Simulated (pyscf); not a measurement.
Thermochemistry of product channels of O=PH + SiH₂ [singlet] on the singlet surface, in kcal/mol, from CCSD(T)/def2-TZVPP + ΔMP2(QZVPP) energies (ideal gas, 1 atm, RRHO with modes under 100 cm⁻¹ raised to 100, one conformer, R ln 2 for rigid chiral ones). Optimised with ωB97X-D3(BJ)/def2-SVP in PySCF. MP2 and CC: frozen core, UHF for open shells. ΔMP2 is the change of the MP2 total energy from the triple- to the quadruple-zeta basis.

| products | ΔE | ΔH(298 K) | ΔG(298 K) | ΔG(600 K) |
|---|---|---|---|---|
| HO–P=SiH₂ | -50.9 | -46.2 | -35.9 | -25.8 |
| HO–PH–SiH: [singlet] | -41.2 | -35.9 | -24.8 | -13.7 |
| O=P–SiH₃ | -54.3 | -51.3 | -41.2 | -31.1 |
| cyclic H₃OPSi (SMILES O1[SiH2]P1) | -72.3 | -68.6 | -57.1 | -45.5 |
| :HSi–O–PH₂ [singlet] | -61.8 | -58.2 | -47.7 | -37.1 |

The channel to HO–PH–SiH: [singlet] turns unfavourable between 298 and 1200 K (ΔG from -24.8 kcal/mol to +7.4 kcal/mol).

The minimum behind HO–PH–SiH: [singlet] is not an open chain: the oxygen of its OH group also leans on the silicon, which closes a three-membered O–P–Si ring.

These are energies of the channels, which say nothing of barriers. HO–P=SiH₂ lies 32.1 kcal/mol over its isomer HO–SiH=PH, and others may lie lower still (electronic energy, ωB97M-D3(BJ)). HO–PH–SiH: [singlet] lies 37.4 kcal/mol over its isomer HO–SiH=PH, and others may lie lower still (electronic energy, ωB97M-D3(BJ)). The CCSD(T) − MP2 part came from the unnamed code, without density fitting, on the same reference.
